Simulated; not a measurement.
A run for the program: R-CCSD(T)/aug-cc-pV(T+d)Z on CH2O (SMILES C=O) with ghost functions, monomers drawn apart or pushed together. Files ending in .json are basis or fitting sets from the Basis Set Exchange.

Input:
```yaml
crystal:
  periodic: [false, false, false]
  atoms:
    - {symbol: C, position_ang: [-0.34370513, -0.01504512, 3.81590757]}
    - {symbol: O, position_ang: [0.27461029, 0.82917258, 3.21965201]}
    - {symbol: H, position_ang: [-0.40868515, -0.00568843, 4.91676392]}
    - {symbol: H, position_ang: [-0.86882367, -0.82972176, 3.28804624]}
basis:
  gaussian:
    orbitals: aug-cc-pV_T+d_Z.json
    ghost_atoms:
      - {symbol: Cl, position_ang: [-0.15233745, -0.05620710, 0.44346865]}
      - {symbol: H, position_ang: [0.14962411, 0.49239252, 1.58775990]}
magnetization: {spin_polarized: false}
correlation: {method: ccsd_t, electrons: outside_noble_gas}
scf: {lower_state_search: off}
```

The head of its log:

```
WARN dft: RAYON_NUM_THREADS=1 ignored (pool sized by the plan → 1); use --threads N
Functional definition: HF
these checks for a lower state are left out or cut short: stability, starts, cluster_reference, orbital_swaps, neighbouring_geometries, increment
integrals: 1.04 GiB planned
1251 factors; integrals over basis functions are off by at most 1.2e-3 eV
mean field: 0.52 GiB planned
mean field evaluation 1: about -3097.7480 eV, gradient 3.2e1 eV
mean field evaluation 2: about -3097.7481 eV, gradient 3.2e1 eV
mean field evaluation 4: about -3099.7321 eV, gradient 2.3e0 eV
mean field evaluation 8: about -3099.7589 eV, gradient 1.4e-1 eV
mean field -3099.75897284 eV, -113.9140411599 hartree, gradient 1.1e-6 eV, S^2 0.000000; 0 other end points of the search recorded, 0 dependent functions left out
2 core orbitals not correlated
reference -3099.75897284 eV, -113.9140411599 hartree; 6, 6 occupied and 208, 208 virtual orbitals, 1251 factors
```

Question: Predict the final total energy.

Answer: -114.3434 hartree (reference determinant -113.9140, T1 diagnostic 0.016).
